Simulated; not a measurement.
System: B20 (FeSi-type) RuSi. Method: PBE-D3(BJ) (PAW).

Numerical settings: plane-wave cutoff 520 eV, 8×8×8 k mesh, Fermi–Dirac smearing 0.01 eV, no spin polarisation, scalar-relativistic PAW data made under PBE.

Cell (relaxed at this level):

```xyz
8
Lattice="4.6851 0.0000 0.0000 0.0000 4.6851 0.0000 0.0000 0.0000 4.6851" Properties=species:S:1:pos:R:3 pbc="T T T"
Si     0.7558     1.5868     3.0983
Si     3.0983     0.7558     1.5868
Si     3.9293     3.9293     3.9293
Si     1.5868     3.0983     0.7558
Ru     4.0673     2.9603     1.7247
Ru     1.7247     4.0673     2.9603
Ru     0.6178     0.6178     0.6178
Ru     2.9603     1.7247     4.0673
```

Problem. Give the computed pressure derivative B′ of the bulk modulus, bulk modulus and smallest direct gap on the k points sampled.

Solution. 
* **pressure derivative B′ of the bulk modulus**: 5.3
* **bulk modulus**: 230 GPa
* **smallest direct gap on the k points sampled**: 0.34 eV

Note: the bulk modulus comes from volumes at which shape and atoms were relaxed.

Spin–orbit coupling is not included.

The computed numbers hold no vibrational or temperature effects.
